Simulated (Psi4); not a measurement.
# SiF2 (SMILES F[Si]F): PBE/def2-TZVP

Aim: the vertical ionisation energy of SiF2 at PBE/def2-TZVP, from 2 runs. 

The calculation is run with Psi4 1.11.

1 further run of the same task is left out (set aside as unsound or not needed).

## (1) The system as given

SiF2 has 3 atoms, charge 0, and is taken as a singlet. SMILES: `F[Si]F`. The coordinates come from a PBE0-D4/def2-TZVP relaxation.

Bond lengths: F1–Si2 1.602 Å, Si2–F3 1.602 Å. Angles: F1–Si2–F3 100.6°.

## (2) The energy at PBE/def2-TZVP

File calc.inp:

```
memory 1.6 GB

molecule {
  0 1
  F      0.31426145     2.35611053     0.43350317
  Si    -1.12419807    -0.08768329    -0.62379859
  F      0.80993662    -2.26842724     0.19029542
  units au
  symmetry c1
}

set basis def2-TZVP
set puream true
set e_convergence 1e-09
set d_convergence 1e-08
set scf_type pk
set dft_radial_points 99
set dft_spherical_points 590

energy_value, wavefunction = energy('pbe', return_wfn=True)
oeprop(wavefunction, 'LOWDIN_CHARGES', 'MAYER_INDICES', 'DIPOLE', title='PBE')
print_variables()
```

The run is started by

```console
$ psi4 calc.inp calc.out -n 1
```

calc.out:

```text
[...]
  Running in c1 symmetry.
[...]
  Nuclear repulsion =  100.658413757844158
[...]
  Multiplicity = 1
[...]
  Nalpha       = 16
  Nbeta        = 16
[...]
    Number of basis functions: 99
[...]
   @RKS iter   1:  -488.92195602129863   -3.35258e-01   6.55400e-03 DIIS/ADIIS
[...]
   @RKS iter  10:  -489.03981459170069   -2.60911e-11   3.01073e-09 DIIS
[...]
    Orbital Energies [Eh]
    ---------------------
    Doubly Occupied:
       1A    -65.477043     2A    -24.266788     3A    -24.266785
       4A     -5.114157     5A     -3.528433     6A     -3.524772
       7A     -3.520751     8A     -1.112422     9A     -1.091494
      10A     -0.506969    11A     -0.443253    12A     -0.414221
      13A     -0.413443    14A     -0.385585    15A     -0.366774
      16A     -0.260056
[...]
  @RKS Final Energy:  -489.03981459170069
   => Energetics <=
    Nuclear Repulsion Energy =            100.6584137578441585
    One-Electron Energy =                -880.4875967705239646
    Two-Electron Energy =                 332.3249213581284494
    DFT Exchange-Correlation Energy =     -41.5355529371493546
    Empirical Dispersion Energy =           0.0000000000000000
    VV10 Nonlocal Energy =                  0.0000000000000000
    Total Energy =                       -489.0398145917006900
[...]
 Multipole Moments:
 ------------------------------------------------------------------------------------
     Multipole            Electronic (a.u.)      Nuclear  (a.u.)        Total (a.u.)
 ------------------------------------------------------------------------------------
 L = 1.  Multiply by 2.5417464519 to convert [e a0] to [Debye]
 Dipole X            :          0.4437828           -0.8292942           -0.3855113
 Dipole Y            :          0.0304225           -0.0568279           -0.0264054
 Dipole Z            :          0.0000000            0.0000000            0.0000000
 Magnitude           :                                                    0.3864146
[...]
```

It took 9 s on 1 thread of Intel Xeon Platinum 8223CL at 3.00GHz (Skylake/Cascade Lake), shared host; peak memory 0.79 GiB.

## (3) The doublet cation: energy and forces at UPBE/def2-TZVP

File calc.inp:

```
memory 1600 MB

molecule geom {
  1 2
  F      0.166300     1.246800     0.229400
  Si    -0.594900    -0.046400    -0.330100
  F      0.428600    -1.200400     0.100700
  units angstrom
  symmetry c1
  no_reorient
  no_com
}

set {
  basis def2-TZVP
  reference uks
  puream true
  e_convergence 1e-09
  d_convergence 1e-08
  scf_type pk
  dft_radial_points 99
  dft_spherical_points 590
  maxiter 200
}

gradient('pbe')
print_variables()
```

The run is started by

```console
$ psi4 -n 1 calc.inp calc.out
```

calc.out:

```text
[...]
  Running in c1 symmetry.
[...]
  Nuclear repulsion =  100.658413605206448
[...]
  Multiplicity = 2
[...]
  Nalpha       = 16
  Nbeta        = 15
[...]
    Number of basis functions: 99
[...]
   @UKS iter   1:  -488.53915589528935    4.75420e-02   5.76788e-03 ADIIS/DIIS
[...]
   @UKS iter  12:  -488.64189258466280   -1.64846e-12   5.95220e-09 DIIS
[...]
   @S^2 Observed:                7.520082567E-01
[...]
    Orbital Energies [Eh]
    ---------------------
    Alpha Occupied:
       1A    -65.855563     2A    -24.566692     3A    -24.566689
       4A     -5.485883     5A     -3.901307     6A     -3.895876
       7A     -3.894432     8A     -1.401450     9A     -1.379818
      10A     -0.802718    11A     -0.733131    12A     -0.696579
      13A     -0.692187    14A     -0.661916    15A     -0.643876
      16A     -0.600326
    Alpha Virtual:
      17A     -0.414999    18A     -0.312303    19A     -0.266814
      20A     -0.098508    21A     -0.069838    22A     -0.059743
      23A     -0.053834    24A     -0.050005    25A     -0.042884
[...]
  @UKS Final Energy:  -488.64189258466280
   => Energetics <=
    Nuclear Repulsion Energy =            100.6584136052064480
    One-Electron Energy =                -870.4491574960688922
    Two-Electron Energy =                 322.3560030338883280
    DFT Exchange-Correlation Energy =     -41.2071517276886325
    Empirical Dispersion Energy =           0.0000000000000000
    VV10 Nonlocal Energy =                  0.0000000000000000
    Total Energy =                       -488.6418925846627985
[...]
 Multipole Moments:
 ------------------------------------------------------------------------------------
     Multipole            Electronic (a.u.)      Nuclear  (a.u.)        Total (a.u.)
 ------------------------------------------------------------------------------------
 L = 1.  Multiply by 2.5417464519 to convert [e a0] to [Debye]
 Dipole X            :          4.0540277           -5.6209904           -1.5669627
 Dipole Y            :          0.3162045           -0.4384165           -0.1222119
 Dipole Z            :          2.2495124           -3.1189930           -0.8694806
 Magnitude           :                                                    1.7961916
[...]
  -Total Gradient:
     Atom            X                  Y                   Z
    ------   -----------------  -----------------  -----------------
       1        0.026040746130     0.009411913972     0.015269848516
       2       -0.053496335506    -0.004169267685    -0.029683855383
       3        0.027612543226    -0.005230425701     0.014501095556
[...]
```

Run time: 20 s. Hardware: 1 thread of Intel Xeon Platinum 8223CL at 3.00GHz (Skylake/Cascade Lake), shared host; peak memory 0.78 GiB.

## (4) Outcome

At PBE/def2-TZVP:

| quantity | value |
| --- | --- |
| singlet SiF2: total energy | -489.03981 Eh |
| singlet SiF2: dipole moment | 0.98 D |
| singlet SiF2: HOMO energy | -7.08 eV |
| singlet SiF2: LUMO energy | -2.95 eV |
| singlet SiF2: HOMO–LUMO gap | 4.12 eV |
| doublet cation: total energy | -488.64189 Eh |
| doublet cation: HOMO energy (highest over α and β) | -16.34 eV |
| doublet cation: LUMO energy (lowest over α and β) | -14.49 eV |
| doublet cation: ⟨S²⟩ | 0.752 |
| doublet cation: largest force on an atom | 3.153 eV/Å |
| vertical ionisation energy (to the doublet cation) | 10.828 eV |

In words: The vertical ionisation energy comes to 10.83 eV (250 kcal/mol). The negative HOMO energy of the first species, 7.08 eV, lies 3.75 eV below that difference.
